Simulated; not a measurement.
# Nudged elastic band run: CH$_{6}$BCl

The input (input.yaml):

```yaml
crystal:
  periodic: [false, false, false]
  atoms:
    - { symbol: B, position_ang: [0.021768, 0.138077, 0.292757] }
    - { symbol: C, position_ang: [0.060985, 0.37603, 1.839436] }
    - { symbol: H, position_ang: [-0.87478, 0.146447, 2.373488] }
    - { symbol: H, position_ang: [0.916898, -0.082159, 2.359417] }
    - { symbol: H, position_ang: [0.20177, 1.47515, 1.933821] }
    - { symbol: H, position_ang: [1.047647, 0.017745, -0.334695] }
    - { symbol: H, position_ang: [-1.013093, 0.253678, -0.320912] }
    - { symbol: Cl, position_ang: [-0.291939, -2.777739, 0.371851] }
    - { symbol: H, position_ang: [-0.503256, -2.73403, 1.644436] }
basis:
  gaussian: { orbitals: def2-SVP }
hamiltonian:
  xc: b3lyp
neb:
  order_check: false
  images: 7
  f_tol: 0.03
  max_iterations: 60
  final_atoms:
    - { symbol: B, position_ang: [-0.08284681, -0.66447429, -0.93647482] }
    - { symbol: C, position_ang: [-0.00760188, 0.01496175, 2.76806918] }
    - { symbol: H, position_ang: [-0.92073829, 0.26569444, 3.32631586] }
    - { symbol: H, position_ang: [0.85062725, -0.00283569, 3.45471004] }
    - { symbol: H, position_ang: [0.16418831, 0.77412651, 1.99097648] }
    - { symbol: H, position_ang: [1.02903881, -0.21986547, -1.02035387] }
    - { symbol: H, position_ang: [-1.07389973, 0.01072401, -0.98962936] }
    - { symbol: Cl, position_ang: [-0.26927891, -2.3912606, -0.73625092] }
    - { symbol: H, position_ang: [-0.12348875, -0.97387165, 2.30223641] }
  initial_path:
    images:
      - { positions_ang: [[0.021768, 0.138077, 0.292757], [0.060985, 0.37603, 1.839436], [-0.87478, 0.146447, 2.373488], [0.916898, -0.082159, 2.359417], [0.20177, 1.47515, 1.933821], [1.047647, 0.017745, -0.334695], [-1.013093, 0.253678, -0.320912], [-0.291939, -2.777739, 0.371851], [-0.503256, -2.73403, 1.644436]] }
      - { positions_ang: [[0.01475963, 0.09611264, 0.21727733], [0.0458059, 0.28752469, 1.86461188], [-0.90505822, 0.03879808, 2.36067738], [0.88119109, -0.23003781, 2.35122813], [0.20791569, 1.36970476, 2.02101906], [1.04128767, 0.00369495, -0.40291924], [-1.01950178, 0.1770809, -0.39076024], [-0.28553945, -2.59428912, 0.4605299], [-0.41486053, -2.3353901, 1.67793481]] }
      - { positions_ang: [[0.00775126, 0.05414828, 0.14179766], [0.0306268, 0.19901938, 1.88978776], [-0.93533643, -0.06885084, 2.34786675], [0.84548418, -0.37791661, 2.34303926], [0.21406138, 1.26425953, 2.10821711], [1.03492835, -0.0103551, -0.47114349], [-1.02591056, 0.10048381, -0.46060847], [-0.27913991, -2.41083924, 0.54920881], [-0.32646507, -1.9367502, 1.71143361]] }
      - { positions_ang: [[0.00074289, 0.01218392, 0.06631799], [0.0154477, 0.11051407, 1.91496364], [-0.96561465, -0.17649977, 2.33505613], [0.80977727, -0.52579542, 2.33485038], [0.22020707, 1.15881429, 2.19541517], [1.02856902, -0.02440515, -0.53936773], [-1.03231934, 0.02388671, -0.53045671], [-0.27274036, -2.22738937, 0.63788771], [-0.2380696, -1.5381103, 1.74493242]] }
      - { positions_ang: [[-0.00626548, -0.02978044, -0.00916168], [0.00026861, 0.02200877, 1.94013952], [-0.99589287, -0.28414869, 2.3222455], [0.77407036, -0.67367422, 2.32666151], [0.22635276, 1.05336906, 2.28261323], [1.0222097, -0.03845519, -0.60759197], [-1.03872812, -0.05271039, -0.60030495], [-0.26634082, -2.04393949, 0.72656661], [-0.14967413, -1.1394704, 1.77843122]] }
      - { positions_ang: [[-0.02541081, -0.18845391, -0.24098997], [-0.00169902, 0.02024701, 2.14712193], [-0.97710422, -0.14668791, 2.57326309], [0.79320958, -0.50596459, 2.60867365], [0.21081165, 0.98355842, 2.20970404], [1.02391698, -0.08380776, -0.71078245], [-1.04752102, -0.03685179, -0.69763605], [-0.26707534, -2.13076977, 0.36086223], [-0.14312779, -1.09807071, 1.90938252]] }
      - { positions_ang: [[-0.04455614, -0.34712737, -0.47281825], [-0.00366664, 0.01848526, 2.35410435], [-0.95831558, -0.00922713, 2.82428068], [0.8123488, -0.33825496, 2.89068578], [0.19527053, 0.91374779, 2.13679486], [1.02562425, -0.12916033, -0.81397292], [-1.05631392, -0.02099319, -0.79496716], [-0.26780987, -2.21760005, -0.00484215], [-0.13658144, -1.05667102, 2.04033382]] }
      - { positions_ang: [[-0.06370147, -0.50580083, -0.70464654], [-0.00563426, 0.01672351, 2.56108676], [-0.93952693, 0.12823366, 3.07529827], [0.83148803, -0.17054532, 3.17269791], [0.17972942, 0.84393715, 2.06388567], [1.02733153, -0.1745129, -0.9171634], [-1.06510683, -0.00513459, -0.89229826], [-0.26854439, -2.30443033, -0.37054654], [-0.1300351, -1.01527134, 2.17128511]] }
      - { positions_ang: [[-0.08284681, -0.66447429, -0.93647482], [-0.00760188, 0.01496175, 2.76806918], [-0.92073829, 0.26569444, 3.32631586], [0.85062725, -0.00283569, 3.45471004], [0.16418831, 0.77412651, 1.99097648], [1.02903881, -0.21986547, -1.02035387], [-1.07389973, 0.01072401, -0.98962936], [-0.26927891, -2.3912606, -0.73625092], [-0.12348875, -0.97387165, 2.30223641]] }
```

Command:

```bash
$ dft run input.yaml --threads 1 --pin off --max-ram 2048MiB --backend cpu --events-out ev --progress --plain --runs-dir out
```

Output, in part (warnings, iteration lines, the closing report on the highest movable image, with atoms numbered from 0):

```
NEB end point (image 0): max|allowed force component| = 9.406e-3 eV/Å (the criterion of neb.relax_end_points is 1.000e-2)
NEB end point (image 8): max|allowed force component| = 2.303e-3 eV/Å (the criterion of neb.relax_end_points is 1.000e-2)
NEB iter   1: max|band force component| = 8.916e0 eV/Å  barrier→ = 3.4364 eV  barrier← = 4.4515 eV  Δτ_max = 0.1980 Å  (215 SCF iters)
NEB iter   2: max|band force component| = 2.538e0 eV/Å  barrier→ = 1.7540 eV  barrier← = 2.7690 eV  Δτ_max = 0.2000 Å  (189 SCF iters)
NEB iter   3: max|band force component| = 2.218e0 eV/Å  barrier→ = 1.3356 eV  barrier← = 2.3507 eV  Δτ_max = 0.2000 Å  (190 SCF iters)
NEB iter   4: max|band force component| = 2.190e0 eV/Å  barrier→ = 1.0600 eV  barrier← = 2.0750 eV  Δτ_max = 0.2000 Å  (189 SCF iters)
NEB iter   5: max|band force component| = 3.009e0 eV/Å  barrier→ = 0.8142 eV  barrier← = 1.8292 eV  Δτ_max = 0.1027 Å  (186 SCF iters)
NEB iter   6: max|band force component| = 1.160e0 eV/Å  barrier→ = 0.7046 eV  barrier← = 1.7196 eV  Δτ_max = 0.1985 Å  (192 SCF iters)
NEB iter   7: max|band force component| = 7.124e-1 eV/Å  barrier→ = 0.7250 eV  barrier← = 1.7400 eV  Δτ_max = 0.0906 Å  (191 SCF iters)
NEB iter   8: max|band force component| = 7.306e-1 eV/Å  barrier→ = 0.6953 eV  barrier← = 1.7103 eV  CI = image 3  Δτ_max = 0.1996 Å  (194 SCF iters)
NEB iter   9: max|band force component| = 4.823e-1 eV/Å  barrier→ = 0.7165 eV  barrier← = 1.7316 eV  CI = image 3  Δτ_max = 0.1335 Å  (191 SCF iters)
NEB iter  10: max|band force component| = 2.043e-1 eV/Å  barrier→ = 0.7274 eV  barrier← = 1.7424 eV  CI = image 3  Δτ_max = 0.0245 Å  (191 SCF iters)
NEB iter  11: max|band force component| = 1.080e-1 eV/Å  barrier→ = 0.7230 eV  barrier← = 1.7380 eV  CI = image 3  Δτ_max = 0.0401 Å  (183 SCF iters)
NEB iter  12: max|band force component| = 6.883e-2 eV/Å  barrier→ = 0.7197 eV  barrier← = 1.7347 eV  CI = image 3  Δτ_max = 0.0477 Å  (188 SCF iters)
NEB iter  13: max|band force component| = 1.896e-1 eV/Å  barrier→ = 0.7182 eV  barrier← = 1.7332 eV  CI = image 3  Δτ_max = 0.0239 Å  (193 SCF iters)
NEB iter  14: max|band force component| = 7.450e-2 eV/Å  barrier→ = 0.7167 eV  barrier← = 1.7317 eV  CI = image 3  Δτ_max = 0.0475 Å  (185 SCF iters)
NEB iter  15: max|band force component| = 7.282e-2 eV/Å  barrier→ = 0.7153 eV  barrier← = 1.7303 eV  CI = image 3  Δτ_max = 0.0239 Å  (191 SCF iters)
NEB iter  16: max|band force component| = 2.981e-2 eV/Å  barrier→ = 0.7146 eV  barrier← = 1.7297 eV  CI = image 3  Δτ_max = 0.0000 Å  (358 SCF iters)
Total energy: -14328.03067369 eV, -526.5454153702 hartree
Atom 0 at    -0.030074    -0.282258     0.258453 Å, force     0.001662    -0.005241    -0.000033 eV/Å
Atom 1 at    -0.010886     0.043003     1.936313 Å, force     0.014756     0.011903     0.000694 eV/Å
Atom 2 at    -0.957757    -0.042632     2.488831 Å, force    -0.000318    -0.001009     0.007906 eV/Å
Atom 3 at     0.825765    -0.320703     2.552548 Å, force     0.000064    -0.003650    -0.003954 eV/Å
Atom 4 at     0.172486     1.118093     1.762131 Å, force    -0.006383    -0.001554    -0.001441 eV/Å
Atom 5 at     1.056010    -0.144628    -0.230965 Å, force     0.000411    -0.000373     0.002747 eV/Å
Atom 6 at    -1.036525     0.129788    -0.246615 Å, force     0.001084    -0.001403    -0.001036 eV/Å
Atom 7 at    -0.306006    -2.420183     0.317568 Å, force     0.007772     0.000929    -0.002918 eV/Å
Atom 8 at    -0.147014    -1.267281     1.321334 Å, force    -0.019048     0.000398    -0.001965 eV/Å
Dipole moment:     0.032848     0.257955     0.426343 e Å
```

The forces met the threshold. A vibrational analysis at the climbing image gives one clearly imaginary mode, 940i cm⁻¹: a first-order saddle point. The orbitals stay closed-shell, which can raise the energy where a bond breaks towards radicals; this wasn't checked here.

Final band (atoms are numbered from 1 in the order of the input):

```json
{"image": "0", "path coordinate (Å)": "0.00", "energy (kJ/mol)": "0.0", "B1–C2 (Å)": "1.57", "Cl8–H9 (Å)": "1.29", "B1–Cl8 (Å)": "2.93"}
{"image": "1", "path coordinate (Å)": "0.64", "energy (kJ/mol)": "3.1", "B1–C2 (Å)": "1.57", "Cl8–H9 (Å)": "1.29", "B1–Cl8 (Å)": "2.92"}
{"image": "2", "path coordinate (Å)": "1.28", "energy (kJ/mol)": "20.3", "B1–C2 (Å)": "1.58", "Cl8–H9 (Å)": "1.31", "B1–Cl8 (Å)": "2.64"}
{"image": "3", "path coordinate (Å)": "1.92", "energy (kJ/mol)": "69.0", "B1–C2 (Å)": "1.71", "Cl8–H9 (Å)": "1.54", "B1–Cl8 (Å)": "2.16"}
{"image": "4", "path coordinate (Å)": "2.54", "energy (kJ/mol)": "-15.2", "B1–C2 (Å)": "2.11", "Cl8–H9 (Å)": "2.02", "B1–Cl8 (Å)": "1.88"}
{"image": "5", "path coordinate (Å)": "3.15", "energy (kJ/mol)": "-71.7", "B1–C2 (Å)": "2.59", "Cl8–H9 (Å)": "2.42", "B1–Cl8 (Å)": "1.78"}
{"image": "6", "path coordinate (Å)": "3.77", "energy (kJ/mol)": "-91.7", "B1–C2 (Å)": "3.01", "Cl8–H9 (Å)": "2.82", "B1–Cl8 (Å)": "1.76"}
{"image": "7", "path coordinate (Å)": "4.39", "energy (kJ/mol)": "-97.0", "B1–C2 (Å)": "3.40", "Cl8–H9 (Å)": "3.18", "B1–Cl8 (Å)": "1.75"}
{"image": "8", "path coordinate (Å)": "5.01", "energy (kJ/mol)": "-97.9", "B1–C2 (Å)": "3.77", "Cl8–H9 (Å)": "3.36", "B1–Cl8 (Å)": "1.75"}
```

The run took 4.2 min on 1 thread of Arm Neoverse V2, with other jobs on the host, peak memory 0.17 GiB.
